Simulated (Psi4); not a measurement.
# C3HF (SMILES C#C[C]F): UHSE06/def2-SVPD

What is the vertical ionisation energy of C3HF at UHSE06/def2-SVPD? 

The calculation is run with Psi4 1.11.

### Step 1. The structure to begin with

The species is C3HF (5 atoms), meant as a triplet with charge 0. As SMILES, `C#C[C]F`. Geometry: relaxed at GFN2-xTB.

Bond lengths: C1–C2 1.255 Å, C2–C3 1.277 Å, C3–F4 1.301 Å, C1–H5 1.048 Å. Angles: C1–C2–C3 164.9°, C2–C3–F4 148.4°, C2–C1–H5 168.2°.

### Step 2. Energy and forces at UHSE06/def2-SVPD

The input, calc.inp:

```
memory 1.6 GB

molecule {
  0 3
  C      0.726070     1.066410    -0.031300
  C      0.005460     0.038920    -0.012300
  C     -0.498130    -1.109760     0.228360
  F     -1.381130    -2.017410    -0.071200
  H      1.147740     2.021840    -0.113560
  symmetry c1
  no_reorient
  no_com
}

set reference uks
set puream true
set e_convergence 1e-09
set d_convergence 1e-08
set scf_type pk
set dft_radial_points 99
set dft_spherical_points 590
set maxiter 200

result, w = gradient('hse06/def2-SVPD', return_wfn=True)
oeprop(w, 'MULLIKEN_CHARGES', 'LOWDIN_CHARGES', 'QUADRUPOLE')
```

Run with:

```
$ psi4 calc.inp calc.out -n 1
```

calc.out (excerpt; [...] marks lines left out):

```text
[...]
  Running in c1 symmetry.
[...]
  Nuclear repulsion =   85.122048341258377
[...]
  Multiplicity = 3
[...]
  Nalpha       = 15
  Nbeta        = 13
[...]
    Number of basis functions: 91
[...]
   @UKS iter   1:  -213.95621140484161   -1.91994e-01   6.71165e-03 DIIS/ADIIS
[...]
   @UKS iter  15:  -214.18652052423039   -2.20837e-11   4.38948e-09 DIIS
[...]
   @S^2 Observed:                2.081613966E+00
[...]
    Orbital Energies [Eh]
    ---------------------
    Alpha Occupied:
       1A    -24.844829     2A    -10.344211     3A    -10.267844
       4A    -10.256273     5A     -1.293273     6A     -0.820367
       7A     -0.725417     8A     -0.623457     9A     -0.544012
      10A     -0.533048    11A     -0.528571    12A     -0.362711
      13A     -0.360979    14A     -0.246540    15A     -0.221864
    Alpha Virtual:
      16A     -0.029165    17A      0.031218    18A      0.064376
      19A      0.068497    20A      0.081577    21A      0.114089
      22A      0.123943    23A      0.139208    24A      0.152708
      25A      0.177483    26A      0.184224    27A      0.202360
[...]
  @UKS Final Energy:  -214.18652052423039
   => Energetics <=
    Nuclear Repulsion Energy =             85.1220483412583775
    One-Electron Energy =                -460.4868561557544808
    Two-Electron Energy =                 181.8920791996663695
    DFT Exchange-Correlation Energy =     -20.7137919094006548
    Empirical Dispersion Energy =           0.0000000000000000
    VV10 Nonlocal Energy =                  0.0000000000000000
    Total Energy =                       -214.1865205242303887
[...]
  -Total Gradient:
     Atom            X                  Y                   Z
    ------   -----------------  -----------------  -----------------
       1        0.001933191449     0.002013335537     0.003063150573
       2       -0.003235857790    -0.012994659666     0.006734432849
       3        0.015539268902     0.041294027608    -0.012962607194
       4       -0.004296492343    -0.010764603078     0.002923495150
       5       -0.009938163090    -0.019543258670     0.000243921094
[...]
 Multipole Moments:
 ------------------------------------------------------------------------------------
     Multipole            Electronic (a.u.)      Nuclear  (a.u.)        Total (a.u.)
 ------------------------------------------------------------------------------------
 L = 1.  Multiply by 2.5417464519 to convert [e a0] to [Debye]
 Dipole X            :         18.8513642          -18.6743303            0.1770340
 Dipole Y            :         30.9613238          -30.5406765            0.4206473
 Dipole Z            :         -0.7199211            0.6693410           -0.0505801
 Magnitude           :                                                    0.4591770
 L = 2.  Multiply by 1.3450342976 to convert [e a0^2] to [Debye ang]
 Quadrupole XX       :        -98.9124890           82.6238467          -16.2886424
 Quadrupole XY       :       -125.1996520          126.2768850            1.0772330
[...]
  Mulliken Charges: (a.u.)
   Center  Symbol    Alpha    Beta     Spin     Total
       1     C     3.88622  2.53821  1.34801 -0.42442
       2     C     2.18505  2.97651 -0.79146  0.83844
       3     C     3.64674  2.20628  1.44045  0.14698
       4     F     4.72055  4.66593  0.05462 -0.38648
       5     H     0.56145  0.61307 -0.05162 -0.17452
   Total alpha = 15.00000, Total beta = 13.00000, Total charge = -0.00000
  Lowdin Charges: (a.u.)
   Center  Symbol    Alpha    Beta     Spin     Total
       1     C     3.30376  2.49654  0.80722  0.19971
[...]
```

It took 29 s on 1 thread of AMD EPYC 9R45 (Zen 5), shared host; peak memory 0.76 GiB.

### Step 3. The doublet cation at the same level

The input, c3hf.json:

```json
{
 "schema_name": "qcschema_input",
 "schema_version": 1,
 "molecule": {
  "schema_name": "qcschema_molecule",
  "schema_version": 2,
  "symbols": ["C", "C", "C", "F", "H"],
  "geometry": [1.37207345, 2.01522284, -0.05914843, 0.0103179, 0.07354814, -0.02324363, -0.94132927, -2.09714246, 0.43153786, -2.60995744, -3.81235238, -0.1345485, 2.16891426, 3.82072387, -0.2145973],
  "molecular_charge": 1,
  "molecular_multiplicity": 2,
  "fix_symmetry": "c1",
  "fix_com": true,
  "fix_orientation": true
 },
 "driver": "gradient",
 "model": {
  "method": "hse06",
  "basis": "def2-SVPD"
 },
 "keywords": {
  "reference": "uks",
  "puream": true,
  "e_convergence": 1e-09,
  "d_convergence": 1e-08,
  "scf_type": "pk",
  "dft_radial_points": 99,
  "dft_spherical_points": 590,
  "maxiter": 200
 }
}
```

Run with:

```
$ psi4 --qcschema c3hf.json -n 1 --memory 1600MB
```

stdout (excerpt; [...] marks lines left out):

```text
[...]
  Running in c1 symmetry.
[...]
  Nuclear repulsion =   85.122048359990117
[...]
  Multiplicity = 2
[...]
  Nalpha       = 14
  Nbeta        = 13
[...]
    Number of basis functions: 91
[...]
   @UKS iter   1:  -213.71774020079926    4.64769e-02   5.38174e-03 ADIIS/DIIS
[...]
   @UKS iter  18:  -213.85746407909954   -1.96394e-11   8.64406e-09 DIIS
[...]
   @S^2 Observed:                7.887476169E-01
[...]
  @UKS Final Energy:  -213.85746407909954
   => Energetics <=
    Nuclear Repulsion Energy =             85.1220483599901172
    One-Electron Energy =                -452.4327262379413241
    Two-Electron Energy =                 173.8550033880876526
    DFT Exchange-Correlation Energy =     -20.4017895892359782
    Empirical Dispersion Energy =           0.0000000000000000
    VV10 Nonlocal Energy =                  0.0000000000000000
    Total Energy =                       -213.8574640790995431
[...]
 Multipole Moments:
 ------------------------------------------------------------------------------------
     Multipole            Electronic (a.u.)      Nuclear  (a.u.)        Total (a.u.)
 ------------------------------------------------------------------------------------
 L = 1.  Multiply by 2.5417464519 to convert [e a0] to [Debye]
 Dipole X            :         18.8617281          -18.6743302            0.1873979
 Dipole Y            :         30.7570491          -30.5406764            0.2163727
 Dipole Z            :         -0.6399663            0.6693410            0.0293747
 Magnitude           :                                                    0.2877464
[...]
  -Total Gradient:
     Atom            X                  Y                   Z
    ------   -----------------  -----------------  -----------------
       1        0.024197524755     0.027507538328    -0.005387742176
       2       -0.016165257185    -0.031344899820     0.010651936780
       3        0.060821792623     0.089984813901     0.005553031186
       4       -0.050883938313    -0.058479788333    -0.015037172842
       5       -0.017967987119    -0.027661458585     0.004220924647
[...]
```

The result, in JSON:

```text
{
 "driver": "gradient",
 "model": {
  "method": "hse06",
  "basis": "def2-SVPD"
 },
 "success": true,
 "return_result": [0.0241975247550383, 0.027507538328308455, -0.005387742175654197, -0.016165257185053614, -0.03134489982032804, 0.010651936780233406, 0.06082179262305862, 0.08998481390054638, 0.005553031186329299, -0.050883938313135424, -0.05847978833303624, -0.015037172841540963, -0.017967987118585133, -0.027661458585033744, 0.004220924647085147],
 "properties": {
  "calcinfo_nbasis": 91,
  "calcinfo_nmo": 91,
  "calcinfo_nalpha": 14,
  "calcinfo_nbeta": 13,
  "calcinfo_natom": 5,
  "nuclear_repulsion_energy": 85.12204835999012,
  "return_energy": -213.85746407909954,
  "return_gradient": [0.0241975247550383, 0.027507538328308455, -0.005387742175654197, -0.016165257185053614, -0.03134489982032804, 0.010651936780233406, 0.06082179262305862, 0.08998481390054638, 0.005553031186329299, -0.050883938313135424, -0.05847978833303624, -0.015037172841540963, -0.017967987118585133, -0.027661458585033744, 0.004220924647085147],
  "scf_one_electron_energy": -452.4327262379413,
  "scf_two_electron_energy": 173.85500338808765,
  "scf_xc_energy": -20.401789589235978,
  "scf_dipole_moment": [0.1873979090765019, 0.21637265806236172, 0.02937466191849858],
  "scf_total_energy": -213.85746407909954,
  "scf_total_gradient": [0.0241975247550383, 0.027507538328308455, -0.005387742175654197, -0.016165257185053614, -0.03134489982032804, 0.010651936780233406, 0.06082179262305862, 0.08998481390054638, 0.005553031186329299, -0.050883938313135424, -0.05847978833303624, -0.015037172841540963, -0.017967987118585133, -0.027661458585033744, 0.004220924647085147],
  "scf_iterations": 18
 }
}
```

It took 32 s on 1 thread of AMD EPYC 9R45 (Zen 5), shared host; peak memory 0.75 GiB.

### Step 4. Outcome

At UHSE06/def2-SVPD:

| quantity | value |
| --- | --- |
| triplet C3HF: total energy | -214.18652 Eh |
| triplet C3HF: dipole moment | 1.17 D |
| triplet C3HF: HOMO energy (highest over α and β) | -6.04 eV |
| triplet C3HF: LUMO energy (lowest over α and β) | -2.86 eV |
| triplet C3HF: ⟨S²⟩ | 2.082 |
| triplet C3HF: largest force on an atom | 2.365 eV/Å |
| doublet cation: total energy | -213.85746 Eh |
| doublet cation: HOMO energy (highest over α and β) | -14.39 eV |
| doublet cation: LUMO energy (lowest over α and β) | -11.84 eV |
| doublet cation: ⟨S²⟩ | 0.789 |
| doublet cation: largest force on an atom | 5.592 eV/Å |
| vertical ionisation energy (to the doublet cation) | 8.954 eV |

What this shows: The vertical ionisation energy comes to 8.95 eV (864 kJ/mol). The largest force (triplet C3HF) is 2.36 eV/Å: the shape isn't a stationary point for this species at this level.
